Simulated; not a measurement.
The structure below was handed to an optimiser as a first guess. [BF3]+ (intended: bonds B1–F2, B1–F3, B1–F4), all coordinates scaled by 0.88.

```xyz
4

B      0.0000     0.0000     0.0000
F     -0.9697    -0.6070    -0.0026
F      0.0115     1.0614    -0.4266
F      0.9581    -0.4544     0.4293
```
Charge +1, spin multiplicity 2.

The numbers are results of PBE0/def2-TZVP, unrestricted, not measurements.

After 5 energy evaluations the energy has fallen by 72.2 kcal/mol and the intended bonds are there. The end point (D3h): saddle of order 2, 234i, 233i cm⁻¹. The lowest imaginary mode moves mainly B1, F2, F3, F4. The symmetry of the start probably held the run here.
Pushed off the saddle, the structure relaxes by a further 2.91 kcal/mol and now the bonds are those of the previous point (now against before: B–F 1.25/1.36 against 1.31 Å; sorted bond angles differing by up to 26°). The end point (C2v): minimum.

Final geometry:
Bond lengths (Å): B1–F2 1.358, B1–F3 1.248, B1–F4 1.358; angles (°): F2–B1–F3 132.9, F2–B1–F4 94.1, F3–B1–F4 132.9.

At the end point <S²> = 0.76. Bonds are judged by distance (1.2 times the sum of covalent radii, 1.32 for bridging hydrogen, 1.5 where pieces are held stiffly; atoms across a flat four-ring of two O, N, S or halogen bridges, and doubly bridged s-block atoms, are not joined).
